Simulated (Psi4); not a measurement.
# CHFO (formyl fluoride) at MP2/pcseg-2 (density fitting, density fitting for correlation, sweep point 3)

Aim: the energy change on altering one bond length of CHFO (formyl fluoride) at MP2/pcseg-2 (density fitting, density fitting for correlation, sweep point 3), from 2 runs. 

Program for the calculation: Psi4 1.11.

### 1 The system as given

CHFO: 4 atoms, total charge 0, spin state singlet. As SMILES, `O=CF`. The coordinates come from a PBE0-D4/def2-TZVP relaxation.

Bond lengths: O1–C2 1.174 Å, C2–F3 1.336 Å, C2–H4 1.097 Å. Angles: O1–C2–F3 122.9°, O1–C2–H4 127.8°, F3–C2–H4 109.3°.

### 2 A single-point energy at MP2/pcseg-2 (density fitting, density fitting for correlation, sweep point 3)

File calc.dat:

```
memory 1.6 GB

molecule system {
  0 1
  O     -0.889340     0.201180     0.827740
  C     -0.046400     0.067520     0.021620
  F      0.585200    -1.091810    -0.181820
  H      0.350540     0.823120    -0.667550
  symmetry c1
}

set globals {
  puream          true
  scf_type        df
  num_frozen_docc 3
}

e_tot = energy('mp2/pcseg-2')
```

Run with:

```sh
$ psi4 -i calc.dat -o calc.out -n 1
```

calc.out:

```text
[...]
  Running in c1 symmetry.
[...]
  Nuclear repulsion =   67.665503781209736
[...]
  Multiplicity = 1
[...]
  Nalpha       = 12
  Nbeta        = 12
[...]
    Number of basis functions: 104
[...]
   @DF-RHF iter   1:  -212.74570126313159   -6.64623e-01   4.63664e-03 ADIIS/DIIS
[...]
   @DF-RHF iter  12:  -212.83266426191952   -1.87583e-12   2.92397e-09 DIIS
[...]
    Orbital Energies [Eh]
    ---------------------
    Doubly Occupied:
       1A    -26.336509     2A    -20.592172     3A    -11.432370
       4A     -1.674015     5A     -1.451067     6A     -0.914486
       7A     -0.798136     8A     -0.734827     9A     -0.732497
      10A     -0.642458    11A     -0.560614    12A     -0.514256
[...]
  @DF-RHF Final Energy:  -212.83266426191952
   => Energetics <=
    Nuclear Repulsion Energy =             67.6655037812097362
    One-Electron Energy =                -428.2295228674258851
    Two-Electron Energy =                 147.7313548242966306
    Total Energy =                       -212.8326642619195184
[...]
 Multipole Moments:
 ------------------------------------------------------------------------------------
     Multipole            Electronic (a.u.)      Nuclear  (a.u.)        Total (a.u.)
 ------------------------------------------------------------------------------------
 L = 1.  Multiply by 2.5417464519 to convert [e a0] to [Debye]
 Dipole X            :          0.7257395           -0.2277781            0.4979614
 Dipole Y            :         -1.3130787            1.8022228            0.4891441
 Dipole Z            :         -0.2409630           -0.4500990           -0.6910619
 Magnitude           :                                                    0.9822394
[...]
```

Wall time 3 s (1 thread of Intel Xeon at 2.70GHz, shared host); peak memory 0.22 GiB.

### 3 The distorted shape

File chfo.in:

```
memory 1.6 GB

molecule m {
  O     -1.087800    -0.176602     1.172308
  C     -0.244860    -0.310262     0.366188
  F      0.386740    -1.469592     0.162748
  H      0.350540     0.823120    -0.667550
  symmetry c1
}

set {
  basis           pcseg-2
  reference       rhf
  puream          true
  scf_type        df
  num_frozen_docc 3
}

result, w = energy("mp2", return_wfn=True)
print_variables()
```

Run with:

```sh
$ psi4 -n 1 chfo.in chfo.out
```

chfo.out:

```text
[...]
  Running in c1 symmetry.
[...]
  Nuclear repulsion =   65.850666743989862
[...]
  Multiplicity = 1
[...]
  Nalpha       = 12
  Nbeta        = 12
[...]
    Number of basis functions: 104
[...]
   @DF-RHF iter   1:  -212.64138278875839   -7.66945e-01   4.92894e-03 ADIIS/DIIS
[...]
   @DF-RHF iter  12:  -212.74152932317767   -6.65068e-12   5.00483e-09 DIIS
[...]
    Orbital Energies [Eh]
    ---------------------
    Doubly Occupied:
       1A    -26.353090     2A    -20.607081     3A    -11.472449
       4A     -1.684330     5A     -1.461341     6A     -0.886123
       7A     -0.763939     8A     -0.745530     9A     -0.734826
      10A     -0.608882    11A     -0.571921    12A     -0.470779
[...]
  @DF-RHF Final Energy:  -212.74152932317767
   => Energetics <=
    Nuclear Repulsion Energy =             65.8506667439898621
    One-Electron Energy =                -424.4638075182682542
    Two-Electron Energy =                 145.8716114511007333
    Total Energy =                       -212.7415293231776729
[...]
 Multipole Moments:
 ------------------------------------------------------------------------------------
     Multipole            Electronic (a.u.)      Nuclear  (a.u.)        Total (a.u.)
 ------------------------------------------------------------------------------------
 L = 1.  Multiply by 2.5417464519 to convert [e a0] to [Debye]
 Dipole X            :          0.5040403           -0.0417234            0.4623169
 Dipole Y            :         -1.7629791            2.1563905            0.3934114
 Dipole Z            :          0.1544969           -0.7731288           -0.6186318
 Magnitude           :                                                    0.8667264
[...]
```

Run time: 3.3 s. Hardware: 1 thread of Intel Xeon at 2.70GHz, shared host; peak memory 0.22 GiB.

### 4 Summary of results

At MP2/pcseg-2 (density fitting, density fitting for correlation, sweep point 3), 3 core orbitals frozen:

| quantity | value |
| --- | --- |
| first shape: total energy | -213.45492 Eh |
| first shape: HOMO energy (Hartree–Fock orbitals) | -13.99 eV |
| first shape: LUMO energy (Hartree–Fock orbitals) | 2.81 eV |
| first shape: HOMO–LUMO gap (Hartree–Fock orbitals) | 16.80 eV |
| first shape: correlation energy (3 core orbitals frozen) | -622.3 mEh |
| distorted shape: total energy | -213.37637 Eh |
| distorted shape: HOMO energy (Hartree–Fock orbitals) | -12.81 eV |
| distorted shape: LUMO energy (Hartree–Fock orbitals) | 1.50 eV |
| distorted shape: HOMO–LUMO gap (Hartree–Fock orbitals) | 14.31 eV |
| distorted shape: correlation energy (3 core orbitals frozen) | -634.8 mEh |
| energy change with the C2–H4 bond stretched from 1.097 to 1.645 Å | 2.137 eV |

**Reading.** With the C2–H4 bond stretched from 1.097 to 1.645 Å the energy rises by 2.14 eV (49 kcal/mol). The first shape isn't relaxed at this level, so the change isn't measured from a minimum.
